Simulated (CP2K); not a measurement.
# AM1 run of SiN2H5 (SMILES N[SiH]N)

What is the vertical ionisation energy of SiN2H5 at AM1? 

The calculation is run with CP2K 2026.2.

1 further run of the same task is left out (set aside as unsound or not needed).

## (1) The structure to begin with

SiN2H5 has 8 atoms, charge 0, and is taken as a doublet. SMILES: `N[SiH]N`. The coordinates come from a PBE0-D4/def2-TZVP relaxation. This is one conformer, not always the lowest.

Bond lengths: N1–Si2 1.713 Å, Si2–N3 1.720 Å, N1–H4 1.008 Å, N1–H5 1.005 Å, Si2–H6 1.504 Å, N3–H7 1.008 Å, N3–H8 1.008 Å. Angles: N1–Si2–N3 106.1°, N1–Si2–H6 117.2°, N3–Si2–H6 103.6°, Si2–N1–H4 122.2°, Si2–N1–H5 121.8°, Si2–N3–H7 120.2°, Si2–N3–H8 119.6°, H4–N1–H5 112.8°, H7–N3–H8 111.5°.

## (2) A single-point energy at AM1

File calc.inp:

```
&GLOBAL
   PROJECT calc
   RUN_TYPE ENERGY
   PRINT_LEVEL MEDIUM
&END GLOBAL

&FORCE_EVAL
   METHOD QS
   &DFT
      CHARGE 0
      MULTIPLICITY 2
      UKS T
      &QS
         METHOD AM1
         EPS_DEFAULT 1.0E-10
         &SE
            &COULOMB
               CUTOFF [angstrom] 50
               RC_RANGE [angstrom] 0
            &END COULOMB
            &EXCHANGE
               CUTOFF [angstrom] 50
               RC_RANGE [angstrom] 0
            &END EXCHANGE
         &END SE
      &END QS
      &POISSON
         PERIODIC NONE
         POISSON_SOLVER ANALYTIC
      &END POISSON
      &SCF
         SCF_GUESS ATOMIC
         EPS_SCF 1.0E-07
         MAX_SCF 40
         &OT ON
            MINIMIZER DIIS
            PRECONDITIONER FULL_SINGLE_INVERSE
         &END OT
         &OUTER_SCF
            EPS_SCF 1.0E-07
            MAX_SCF 5
         &END OUTER_SCF
      &END SCF
      &PRINT
         &MOMENTS
            PERIODIC F
            REFERENCE COM
            MAX_MOMENT 1
         &END MOMENTS
         &MO_CUBES
            NLUMO 3
            NHOMO -1
            WRITE_CUBE F
         &END MO_CUBES
         &HIRSHFELD OFF
         &END HIRSHFELD
      &END PRINT
   &END DFT
   &SUBSYS
      &CELL
         ABC [angstrom] 11.3 11.1 10.6
         PERIODIC NONE
      &END CELL
      &COORD
         N      4.797500     6.392050     4.622550
         Si     6.352200     6.349850     5.340150
         N      6.614000     4.717350     5.815950
         H      4.006600     5.914450     5.026250
         H      4.527900     7.119350     3.984050
         H      6.540900     7.124050     6.615950
         H      6.555300     3.975950     5.135650
         H      7.293400     4.509450     6.530350
      &END COORD
   &END SUBSYS
&END FORCE_EVAL
```

Command:

```sh
OMP_NUM_THREADS=1 cp2k.psmp -i calc.inp -o calc.out
```

The log of the run:

```text
CP2K| version string:                                       CP2K version 2026.2
[...]
 GLOBAL| Method name                                                        CP2K
[...]
 GLOBAL| Run type                                                         ENERGY
[...]
                             - Atoms:                                          8
[...]
                             - Spherical basis functions:                     17
[...]
 Number of electrons:                                                         10
[...]
     1 OT DIIS     0.80E-01    0.0     0.20808973       -17.4765540089 -1.75E+01
[...]
    30 OT DIIS     0.80E-01    0.0     0.00000009       -20.8640243290 -8.14E-13
  *** SCF run converged in    30 steps ***
  Core-core repulsion energy [eV]:                            913.85990929705326
  Core Hamiltonian energy [eV]:                              -920.95172754493706
  Two-electron integral energy [eV]:                        -1121.29431312140991
  Electronic energy [eV]:                                   -1481.59888410564190
  Total energy [eV]:                                         -567.73897480858864
  Atomic reference energy [eV]:                               566.59666656809986
  Heat of formation [kcal/mol]:                               -26.34225590565723
[...]
 SE_DIPOLE| Moment [Debye]         -0.42129727       0.18270899       0.69672658
 SE_DIPOLE| Derivative [a.u.]       0.00000000       0.00000000       0.00000000
 *** WARNING in qs_scf_post_se.F:140 :: Printing of MO cube files not ***
 *** implemented for Semi-Empirical method.                           ***
 ENERGY| Total FORCE_EVAL ( QS ) energy [hartree]            -20.864024328986780
[...]
```

Run time: 2.5 s. Hardware: 1 thread of Intel Xeon at 2.70GHz, shared host; peak memory 0.19 GiB.

## (3) The singlet cation

File run.inp:

```
&GLOBAL
  PROJECT run
  RUN_TYPE ENERGY
  PRINT_LEVEL MEDIUM
&END GLOBAL

&FORCE_EVAL
  METHOD Quickstep
  &DFT
    CHARGE 1
    # Quickstep
    &QS
      METHOD AM1
      EPS_DEFAULT 1.0E-10
      &SE
        &COULOMB
          CUTOFF [angstrom] 50
          RC_RANGE [angstrom] 0
        &END COULOMB
        &EXCHANGE
          CUTOFF [angstrom] 50
          RC_RANGE [angstrom] 0
        &END EXCHANGE
      &END SE
    &END QS
    &POISSON
      PERIODIC NONE
      POISSON_SOLVER ANALYTIC
    &END POISSON
    &SCF
      SCF_GUESS ATOMIC
      EPS_SCF 1.0E-07
      MAX_SCF 40
      &OT
        MINIMIZER DIIS
        PRECONDITIONER FULL_SINGLE_INVERSE
      &END OT
      &OUTER_SCF
        EPS_SCF 1.0E-07
        MAX_SCF 5
      &END OUTER_SCF
    &END SCF
    &PRINT
      &MOMENTS
        PERIODIC F
        REFERENCE COM
        MAX_MOMENT 1
      &END MOMENTS
      &MO_CUBES
        NLUMO 3
        NHOMO -1
        WRITE_CUBE F
      &END MO_CUBES
      &HIRSHFELD OFF
      &END HIRSHFELD
    &END PRINT
  &END DFT
  # atoms, cell and kinds
  &SUBSYS
    &CELL
      ABC 11.3 11.1 10.6
      PERIODIC NONE
    &END CELL
    &COORD
      N      4.797500     6.392050     4.622550
      Si     6.352200     6.349850     5.340150
      N      6.614000     4.717350     5.815950
      H      4.006600     5.914450     5.026250
      H      4.527900     7.119350     3.984050
      H      6.540900     7.124050     6.615950
      H      6.555300     3.975950     5.135650
      H      7.293400     4.509450     6.530350
    &END COORD
  &END SUBSYS
&END FORCE_EVAL
```

Command:

```sh
OMP_NUM_THREADS=1 cp2k.psmp run.inp > run.out
```

The log of the run:

```text
CP2K| version string:                                       CP2K version 2026.2
[...]
 GLOBAL| Method name                                                        CP2K
[...]
 GLOBAL| Run type                                                         ENERGY
[...]
                             - Atoms:                                          8
[...]
                             - Spherical basis functions:                     17
[...]
 Number of electrons:                                                         18
[...]
     1 OT DIIS     0.80E-01    0.0     0.44427156       -17.2071872514 -1.72E+01
[...]
    11 OT DIIS     0.80E-01    0.0     0.00000007       -20.5907537062 -7.57E-13
  *** SCF run converged in    11 steps ***
  Core-core repulsion energy [eV]:                            913.85990929705326
  Core Hamiltonian energy [eV]:                              -898.03160047942458
  Two-electron integral energy [eV]:                        -1152.26242362549010
  Electronic energy [eV]:                                   -1474.16281229216975
  Total energy [eV]:                                         -560.30290299511626
  Atomic reference energy [eV]:                               566.59666656809986
  Heat of formation [kcal/mol]:                               145.13764741667879
[...]
 SE_DIPOLE| Moment [Debye]         -2.23123602      -0.82017791       0.82557017
 SE_DIPOLE| Derivative [a.u.]       0.00000000       0.00000000       0.00000000
 *** WARNING in qs_scf_post_se.F:140 :: Printing of MO cube files not ***
 *** implemented for Semi-Empirical method.                           ***
 ENERGY| Total FORCE_EVAL ( QS ) energy [hartree]            -20.590753706196285
[...]
```

It took 1.8 s on 1 thread of Intel Xeon at 2.70GHz, shared host; peak memory 0.19 GiB.

## (4) What came out

Level: AM1.

```
                                          quantity           value
                      doublet SiN2H5: total energy    -20.86402 Eh
                     doublet SiN2H5: dipole moment          0.83 D
                 doublet SiN2H5: heat of formation  -26.3 kcal/mol
                      singlet cation: total energy    -20.59075 Eh
                 singlet cation: heat of formation  145.1 kcal/mol
vertical ionisation energy (to the singlet cation)        7.436 eV
```

In words: Removing an electron at fixed nuclei costs 7.44 eV (171 kcal/mol). Only the singlet of the ionised species was computed; a triplet could lie lower.
